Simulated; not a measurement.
Input (revPBE/def2-TZVPD):

Input:
```yaml
crystal:
  periodic: [false, false, false]
  atoms:
    - {symbol: Be, position_ang: [-0.00000000, -0.00000000, -0.26442914]}
    - {symbol: H, position_ang: [0.00000000, 0.00000000, 1.05771656]}
basis:
  gaussian:
    orbitals: def2-TZVPD
hamiltonian:
  xc: {name: revPBE}
total_charge: 1
output: {forces: true}
```

End of the output:

```
integrals: 0.00 GiB planned
208 factors; their error is unknown
mean field: 0.05 GiB planned
mean field evaluation 1: about -405.0244 eV, gradient 1.9e1 eV
mean field evaluation 2: about -403.9736 eV, gradient 1.9e1 eV
mean field evaluation 4: about -406.6451 eV, gradient 3.9e-1 eV
mean field evaluation 8: about -406.6421 eV, gradient 7.3e-4 eV
mean field -406.64210690 eV, -14.9438217967 hartree, gradient 1.4e-5 eV, S^2 0.000000; 0 other end points of the search recorded, 0 dependent functions left out
the calculation of the forces begins
reference -406.64213716 eV, -14.9438229088 hartree; 2, 2 occupied and 29, 29 virtual orbitals, 208 factors
Total energy: -406.64213716 eV, -14.9438229088 hartree
Atom 0 at    -0.000000    -0.000000    -0.264429 Å, force    -0.000000    -0.000000    -0.191703 eV/Å
Atom 1 at     0.000000     0.000000     1.057717 Å, force     0.000000     0.000000     0.191703 eV/Å
Dipole moment:    -0.000000    -0.000000    -0.720333 e Å
```
